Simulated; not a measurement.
Results of r²SCAN+SOC (PAW) for zinc-blende AlAs.

Settings: plane-wave cutoff 560 eV, 10×10×10 k mesh, Fermi–Dirac smearing 0.01 eV, PAW data made under PBE.

Cell (measured lattice):

AlAs is modelled in the cubic space group F-43m (No. 216), the zinc blende structure, Pearson symbol cF8. Conventional cell: a = 5.6610 Å, b = 5.6610 Å, c = 5.6610 Å, α = 90.00°, β = 90.00°, γ = 90.00°. Al on 4a is surrounded by 4 As at 2.451 Å (tetrahedral). As on 4d is coordinated by 4 Al at 2.451 Å (tetrahedral). (Neighbours: up to the widest gap in distance over summed covalent radii, below 1.35, at either atom; cation-cation and far metal-metal contacts left out.)
(The calculation used a cell of 2 atoms; values per cell refer to that cell.)

Task: Predict the band gap and smallest direct gap on the k points sampled.

Result: 
* **band gap**: 1.71 eV (indirect)
* **smallest direct gap on the k points sampled**: 2.61 eV

Note: cell and atoms aren't relaxed at this level (pressure 0.7 GPa).

The computed numbers hold no vibrational or temperature effects.

Computing time: around 70 core-seconds (rough).
